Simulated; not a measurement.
# Structure relaxation of BeB3

Level of theory: DFT PBE, scalar-relativistic, plane waves, PAW. Cutoff 420 eV, Γ-centred k mesh, Gaussian smearing, no spin polarisation in the final step.

The start puts BeB3 on the A15 structure type (Pm-3n, No. 223), with Be in place of Si, B in place of Cr, at a guessed volume.

```
CELL_PARAMETERS angstrom
3.82535 0.00000 0.00000
0.00000 3.82535 0.00000
0.00000 0.00000 3.82535
ATOMIC_POSITIONS crystal
Be 0.00000 0.00000 0.00000
Be 0.50000 0.50000 0.50000
B 0.00000 0.50000 0.25000
B 0.00000 0.50000 0.75000
B 0.25000 0.00000 0.50000
B 0.75000 0.00000 0.50000
B 0.50000 0.75000 0.00000
B 0.50000 0.25000 0.00000
```

Cell and atoms relax at zero pressure; the relaxation can't lower the symmetry of the start. After a coarse first stage the cell is made exact in the group found at 0.06 Å.

Energies over the elements count from the elements' standard structures at the same level, with no empirical corrections.

What does it relax into?

It keeps Pm-3n (No. 223). The result has the A15 structure. Conventional cell: a = 3.742 Å. Be has 12 B at 2.09 Å; B is coordinated by 2 B at 1.87 Å, 4 Be at 2.09 Å and 8 B at 2.29 Å.

```xyz
8
Lattice="3.7418 0.0000 0.0000 0.0000 3.7418 0.0000 0.0000 0.0000 3.7418" Properties=species:S:1:pos:R:3 pbc="T T T"
Be    0.0000    0.0000    0.0000
Be    1.8709    1.8709    1.8709
B     0.0000    1.8709    0.9355
B     0.0000    1.8709    2.8064
B     0.9355    0.0000    1.8709
B     2.8064    0.0000    1.8709
B     1.8709    2.8064    0.0000
B     1.8709    0.9355    0.0000
```

What are its volume, energy, density and gap?

The volume per atom is 6.55 Å³, the density is 2.63 g/cm³ and the energy over the elements is 1.05 eV/atom. The gap on the 10×10×10 mesh is 0 eV (a metal).

The final run used a 10×10×10 mesh on its 8-atom cell and 0.10 eV smearing. The k mesh leaves about 4 meV/atom of noise in metals. A later test with randomly moved atoms lowered the energy by 929 meV/atom on a coarse mesh, so it isn't stable against such moves and is likely a saddle point held by symmetry. The steps took of the order of 22 core-seconds in all.

Cost: 6 runs of about 15 core-minutes in all, on Arm Neoverse V1 (shared hosts).